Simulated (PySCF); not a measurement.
Delta-SCF ions had no search for a lower state. Excitations are Tamm–Dancoff values on a coarser integration grid. The basis has no diffuse functions, so Rydberg states are missing or too high.

# C4H6, SMILES `C=CC=C` (C–C–C–C torsion 180°) (charge 0, multiplicity 1)

Calculation: TPSSh-D3(BJ)/def2-TZVP // B3LYP-D3(BJ)/def2-TZVP (PySCF).

```json
{
  "HOMO": "-6.20 eV",
  "dipole_moment": "0.00 D",
  "HOMO–LUMO gap": "4.94 eV",
  "LUMO": "-1.26 eV",
  "S1 excitation (TDA)": "6.35 eV",
  "S1 oscillator strength": "1.01",
  "brightest of the four lowest singlets (TDA)": "6.35 eV",
  "T1 excitation (TDA)": "3.19 eV",
  "S1–T1 gap (TDA)": "3.17 eV",
  "vertical ionisation energy (Delta-SCF)": "8.77 eV",
  "total_energy": "-156.0692 Ha",
  "cost": "very roughly 4 core-minutes"
}
```

```xyz
10

C     -1.8165     0.3038    -0.0918
C     -0.5030     0.4798    -0.2441
C      0.5030    -0.4798     0.1736
C      1.8165    -0.3038     0.0213
H     -2.2148    -0.5940     0.3666
H     -2.5319     1.0463    -0.4183
H     -0.1357     1.3914    -0.7077
H      0.1357    -1.3914     0.6372
H      2.5319    -1.0463     0.3477
H      2.2148     0.5940    -0.4371
```
Charge 0, spin multiplicity 1.
